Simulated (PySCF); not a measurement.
Order these species by their calculated properties.

Each SMILES stands for a single optimised conformer of the isolated species, non-relativistic unless stated; the electronic structure was computed with PySCF and density fitting.

Dipoles, sizes and rotational constants follow the conformer. The torsions of the flexible species, by atom-mapped SMILES:
- `[CH:1]#[C:2][CH:3]=[C:4]=[C:5]=[CH:6][CH2:7][CH3:8]`: C5–C6–C7–C8 122°
- `[CH3:1][S@:2](=[O:3])[CH2:4][CH2:5][C:6](=[O:7])[OH:8]`: C1–S2–C4–C5 151°, S2–C4–C5–C6 58°, C4–C5–C6–O7 -10°, H–O8–C6–C5 177°
- `[CH3:1][Si:2]([CH3:3])([CH3:4])[C@H:5]([F:6])[Cl:7]`: C1–Si2–C5–F6 60°
- `[CH3:1][S:2](=[O:3])(=[O:4])[C:5]1=[CH:6][CH2:7]1`: C1–S2–C5–C6 -155°
- `[CH3:1][CH2:2][C:3](=[O:4])[OH:5]`: C1–C2–C3–O4 0°, H–O5–C3–C2 180°
- `[CH:1]#[C:2][C:3](=[CH2:4])[C@@H:5]1[C@@H:6]2[CH2:7][C@H:8]12`: C2–C3–C5–C6 153°
- `[N:1]#[C:2][SiH2:3][CH2:4][SiH2:5][Cl:6]`: C2–Si3–C4–Si5 61°, Si3–C4–Si5–Cl6 64°
- `[CH2:1]=[CH:2][S:3](=[O:4])(=[O:5])[CH:6]=[CH2:7]`: C1–C2–S3–O4 135°, C2–S3–C6–C7 -110°
- `[CH3:1][NH:2][C@H:3]([SiH3:4])[SiH2:5][F:6]`: C1–N2–C3–Si4 -164°, N2–C3–Si5–F6 -74°

(1) Rank by dipole moment, lowest first (CAM-B3LYP/def2-SVPD at GFN2-xTB geometries).
A. `C#CC=C=C=CCC`
B. `C[Si](C)(C)[C@H](F)Cl`
C. `C#CC#N`
D. `CS(=O)(=O)C1=CC1`
E. `C[S@](=O)CCC(=O)O`

(2) Give the two extremes of that set in atomic units.

(3) Rank by HOMO–LUMO gap, highest first (CAM-B3LYP/def2-SVPD at GFN2-xTB geometries).
A. `C#CC#N`
B. `CCC(=O)O`
C. `CS(=O)(=O)C1=CC1`
D. `[SiH2]1P[SiH2]P[SiH2]P1`

(4) Rank by smallest rotational constant, highest first (GFN2-xTB).
A. `N#C[SiH2]C[SiH2]Cl`
B. `C#CC(=C)[C@@H]1[C@@H]2C[C@@H]21`
C. `Fc1ccc(F)cc1`
D. `CCC(=O)O`
E. `C#CC=C=C=CCC`
F. `[SiH2]1P[SiH2]P[SiH2]P1`
G. `C#CC#N`

(5) By how much do the two ends of that ranking differ?

(6) Rank by static isotropic polarisability, highest first (CAM-B3LYP/def2-SVPD at GFN2-xTB geometries).
A. `P1[SiH2]P[SiH2]P[SiH2]1`
B. `C[Si](C)(C)[C@H](F)Cl`
C. `C#CC#N`
D. `CS(=O)(=O)C1=CC1`
E. `CC#CC#CC1CC1`
F. `C=CS(=O)(=O)C=C`

(7) Rank by lowest singlet excitation, highest first (TDDFT CAM-B3LYP/def2-SVPD at GFN2-xTB geometries).
A. `[SiH2]1P[SiH2]P[SiH2]P1`
B. `C[Si](C)(C)[C@H](F)Cl`
C. `C1(CC1)C#CC#CC`
D. `C#CC#N`

(8) Give the two extremes of that set as wavelengths.

(9) Rank by electronic spatial extent ⟨r²⟩ about the centre of nuclear charge, highest first (CAM-B3LYP/def2-SVPD at GFN2-xTB geometries).
A. `C#CC#N`
B. `CS(=O)(=O)C1=CC1`
C. `F[SiH2][C@@H]([SiH3])NC`
D. `C[Si](C)(C)[C@H](F)Cl`
E. `C#CC=C=C=CCC`
F. `CCC(=O)O`
G. `[SiH2]1P[SiH2]P[SiH2]P1`
H. `CC#CC#CC1CC1`

Answers

(1) A (1.55 D), B (2.68 D), E (3.59 D), C (3.90 D), D (4.62 D).

(2) `C#CC=C=C=CCC`: 0.61 au; `CS(=O)(=O)C1=CC1`: 1.82 au.

(3) B (10.76 eV), A (9.91 eV), C (9.22 eV), D (8.80 eV).

(4) G (4.614 GHz), D (2.903 GHz), B (1.317 GHz), C (1.146 GHz), A (0.883 GHz), E (0.669 GHz), F (0.608 GHz).

(5) By 4.006 GHz, between `C#CC#N` and `[SiH2]1P[SiH2]P[SiH2]P1`.

(6) A (157.3 au), E (103.5 au), B (89.2 au), F (74.9 au), D (71.8 au), C (38.5 au).

(7) B (6.91 eV), A (5.84 eV), D (5.27 eV), C (4.59 eV).

(8) `CC#CC#CC1CC1`: 270 nm; `C[Si](C)(C)[C@H](F)Cl`: 179 nm.

(9) G (1881 bohr²), H (1807 bohr²), E (1668 bohr²), D (1258 bohr²), C (1128 bohr²), B (845 bohr²), F (440 bohr²), A (260 bohr²).

Wall-clock times: TDDFT B3LYP/def2-SVPD (2 runs, 12 atoms), 14 to 26 s each; TDDFT CAM-B3LYP/def2-SVPD (11 runs, 5 to 17 atoms), 3.5 to 94 s each. They ran on one thread of various AMD EPYC and Arm Neoverse processors (where recorded). This isn't a like-for-like benchmark. Some hosts were shared with other jobs.
